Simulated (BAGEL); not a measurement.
# HF/def2-SVP (DKH2, density fitting with qzvpp-jkfit, Cartesian functions) run of SiNH5 (Si(NH2)H3)

What is the energy difference between two shapes of SiNH5 (Si(NH2)H3) at HF/def2-SVP (DKH2, density fitting with qzvpp-jkfit, Cartesian functions)? 

Program for the calculation: BAGEL 1.2.2.

7 further runs of the same task are left out: 1 that didn't finish, 6 set aside as unsound or not needed.

### 1 The structure to begin with

SiNH5 has 7 atoms, charge 0, and is taken as a singlet. SMILES: `[H][Si]([H])([H])N`. The shape is that of a GFN2-xTB optimisation.

Bond lengths: Si1–N2 1.723 Å, N2–H3 1.007 Å, N2–H4 1.007 Å, Si1–H5 1.460 Å, Si1–H6 1.461 Å, Si1–H7 1.472 Å. Angles: Si1–N2–H3 118.6°, Si1–N2–H4 118.6°, N2–Si1–H5 105.0°, N2–Si1–H6 105.1°, N2–Si1–H7 115.3°, H3–N2–H4 109.5°, H5–Si1–H6 113.3°, H5–Si1–H7 109.2°, H6–Si1–H7 109.1°.

### 2 Energy and forces at HF/def2-SVP (DKH2, density fitting with qzvpp-jkfit, Cartesian functions)

input.json reads:

```json
{ "bagel" : [

{
  "title" : "molecule",
  "basis" : "svp",
  "df_basis" : "qzvpp-jkfit",
  "angstrom" : "true",
  "cartesian" : "true",
  "dkh" : "true",
  "geometry" : [
    { "atom" : "Si", "xyz" : [   -0.000690,    0.002380,   -0.682990 ] },
    { "atom" : "N", "xyz" : [    0.090660,    0.178690,    1.028560 ] },
    { "atom" : "H", "xyz" : [    0.707680,   -0.428190,    1.543790 ] },
    { "atom" : "H", "xyz" : [   -0.763660,    0.307400,    1.545850 ] },
    { "atom" : "H", "xyz" : [    1.387750,   -0.009920,   -1.135540 ] },
    { "atom" : "H", "xyz" : [   -0.747920,    1.169350,   -1.146100 ] },
    { "atom" : "H", "xyz" : [   -0.673820,   -1.219710,   -1.153570 ] }
  ]
},
{
  "title" : "force",
  "method" : [
    { "title" : "hf" }
  ]
}

]}
```

On the command line:

```
$ BAGEL_NUM_THREADS=1 BAGEL input.json > input.out
```

Log:

```text
* using 1 threads per process

  ===============================================================
  ===============================================================

  Cartesian basis functions are used
  *** Geometry ***

  { "atom" : "Si", "xyz" : [     -0.001304,      0.004498,     -1.290664 ] },
  { "atom" : "N", "xyz" : [      0.171323,      0.337675,      1.943697 ] },
  { "atom" : "H", "xyz" : [      1.337321,     -0.809162,      2.917340 ] },
  { "atom" : "H", "xyz" : [     -1.443108,      0.580902,      2.921233 ] },
  { "atom" : "H", "xyz" : [      2.622467,     -0.018746,     -2.145860 ] },
  { "atom" : "H", "xyz" : [     -1.413364,      2.209751,     -2.165815 ] },
  { "atom" : "H", "xyz" : [     -1.273335,     -2.304918,     -2.179931 ] },

  Number of auxiliary basis functions:      348

  Since a DF basis is specified, we compute 2- and 3-index integrals:
    o Being stored without compression. Storage requirement is 0.010 GB

  Number of basis functions:       59
  Number of electrons      :       26

    * METHOD: MOLECULE                             0.08

  The gradients will be computed analytically.

  *** RHF ***

  === Nuclear Repulsion ===
    65.1674046877

      * DIIS with orbital gradients will be used.

  === RHF iteration (svp) ===
      0       -328.11926389          0.12275730           0.02
      1       -334.42450588          0.14688731           0.02
      2       -346.40160357          0.03578477           0.02
      3       -346.68491434          0.01551488           0.02
      4       -346.72398770          0.00827703           0.02
      5       -346.73990367          0.00222424           0.02
      6       -346.74120173          0.00029746           0.02
      7       -346.74124726          0.00006085           0.02
      8       -346.74124927          0.00001328           0.02
      9       -346.74124936          0.00000313           0.02
     10       -346.74124937          0.00000086           0.02
     11       -346.74124937          0.00000018           0.02
     12       -346.74124937          0.00000005           0.02
     13       -346.74124937          0.00000002           0.02
     14       -346.74124937          0.00000000           0.02
    * SCF iteration converged.

    * Permanent dipole moment:
           (    0.154510,     0.313330,    -0.325958) a.u.

  * Nuclear energy gradient

    o Atom   0
        x         -0.0008559580
        y         -0.0022962472
        z         -0.0124429510
    o Atom   1
        x          0.0027297415
        y          0.0060588656
        z         -0.0103305336
    o Atom   2
        x          0.0023359257
        y         -0.0032562763
        z          0.0015611597
    o Atom   3
        x         -0.0038830118
        y         -0.0004472619
        z          0.0012290567
    o Atom   4
        x         -0.0064422804
        y          0.0003344396
        z          0.0078128546
    o Atom   5
        x          0.0036754902
        y         -0.0048610433
        z          0.0080398947
    o Atom   6
        x          0.0024400928
        y          0.0044675234
        z          0.0041305189
  * Gradient computed with                              0.51

    * METHOD: FORCE                                0.81

  ===============================================================
```

Wall time 1.1 s (1 thread of Arm Neoverse V2, shared host); peak memory 0.08 GiB.

### 3 The distorted shape at the same level

input.json reads:

```json
{ "bagel": [

{
  "title": "molecule",
  "basis": "svp",
  "df_basis": "qzvpp-jkfit",
  "angstrom": "true",
  "cartesian": "true",
  "dkh": "true",
  "geometry": [
    { "atom": "Si", "xyz": [      -0.146763,      -0.056188,      -0.679003 ] },
    { "atom": "N", "xyz": [       0.114688,       0.160158,       1.109982 ] },
    { "atom": "H", "xyz": [       0.759073,      -0.512986,       1.560003 ] },
    { "atom": "H", "xyz": [      -0.767432,       0.134393,       1.499031 ] },
    { "atom": "H", "xyz": [       1.351964,      -0.041697,      -1.278308 ] },
    { "atom": "H", "xyz": [      -0.701786,       1.042830,      -1.113593 ] },
    { "atom": "H", "xyz": [      -0.542247,      -1.128101,      -1.247189 ] }
  ]
},

{
  "title": "force",
  "method": [
    { "title": "hf" }
  ]
}

]}
```

On the command line:

```
$ BAGEL_NUM_THREADS=1 BAGEL input.json > input.out
```

Log:

```text
* using 1 threads per process

  ===============================================================
  ===============================================================

  Cartesian basis functions are used
  *** Geometry ***

  { "atom" : "Si", "xyz" : [     -0.277342,     -0.106180,     -1.283130 ] },
  { "atom" : "N", "xyz" : [      0.216729,      0.302655,      2.097562 ] },
  { "atom" : "H", "xyz" : [      1.434440,     -0.969403,      2.947978 ] },
  { "atom" : "H", "xyz" : [     -1.450236,      0.253966,      2.832758 ] },
  { "atom" : "H", "xyz" : [      2.554842,     -0.078796,     -2.415652 ] },
  { "atom" : "H", "xyz" : [     -1.326183,      1.970663,     -2.104386 ] },
  { "atom" : "H", "xyz" : [     -1.024698,     -2.131802,     -2.356846 ] },

  Number of auxiliary basis functions:      348

  Since a DF basis is specified, we compute 2- and 3-index integrals:
    o Being stored without compression. Storage requirement is 0.010 GB

  Number of basis functions:       59
  Number of electrons      :       26

    * METHOD: MOLECULE                             0.08

  The gradients will be computed analytically.

  *** RHF ***

  === Nuclear Repulsion ===
    64.4728991966

      * DIIS with orbital gradients will be used.

  === RHF iteration (svp) ===
      0       -330.14408560          0.13008450           0.02
      1       -338.07938302          0.13759448           0.02
      2       -346.26810173          0.04189405           0.04
      3       -346.66288105          0.00805606           0.02
      4       -346.68399987          0.00218645           0.02
      5       -346.68558686          0.00085219           0.02
      6       -346.68582865          0.00025660           0.02
      7       -346.68585309          0.00003744           0.02
      8       -346.68585414          0.00001090           0.02
      9       -346.68585425          0.00000161           0.02
     10       -346.68585425          0.00000048           0.02
     11       -346.68585425          0.00000012           0.02
     12       -346.68585425          0.00000003           0.02
     13       -346.68585425          0.00000001           0.02
    * SCF iteration converged.

    * Permanent dipole moment:
           (    0.653611,     0.543164,    -0.277980) a.u.

  * Nuclear energy gradient

    o Atom   0
        x         -0.1549697265
        y         -0.0366287283
        z         -0.0876773013
    o Atom   1
        x         -0.0345679748
        y          0.0271474281
        z          0.0537779858
    o Atom   2
        x          0.0206534432
        y         -0.0169360679
        z          0.0100011328
    o Atom   3
        x          0.0359132721
        y          0.0015829269
        z         -0.0354037115
    o Atom   4
        x          0.0286760661
        y         -0.0022584953
        z         -0.0125494239
    o Atom   5
        x          0.0508517152
        y         -0.0769284134
        z          0.0307046879
    o Atom   6
        x          0.0534432048
        y          0.1040213500
        z          0.0411466301
  * Gradient computed with                              0.49

    * METHOD: FORCE                                0.81

  ===============================================================
```

Wall time 1.1 s (1 thread of Arm Neoverse V2, shared host); peak memory 0.08 GiB.

### 4 What came out

Level: HF/def2-SVP (DKH2, density fitting with qzvpp-jkfit, Cartesian functions).

| quantity | value |
| --- | --- |
| first shape: total energy | -346.74125 Eh |
| first shape: dipole moment | 1.21 D |
| first shape: largest force on an atom | 0.652 eV/Å |
| distorted shape: total energy | -346.68585 Eh |
| distorted shape: dipole moment | 2.27 D |
| distorted shape: largest force on an atom | 9.348 eV/Å |
| energy change with the atoms displaced | 1.507 eV |

In words: With the atoms displaced the energy rises by 1.51 eV (145 kJ/mol). The first shape isn't relaxed at this level, so the change isn't measured from a minimum. The largest force (first shape) is 0.65 eV/Å: the shape isn't a stationary point for this species at this level.
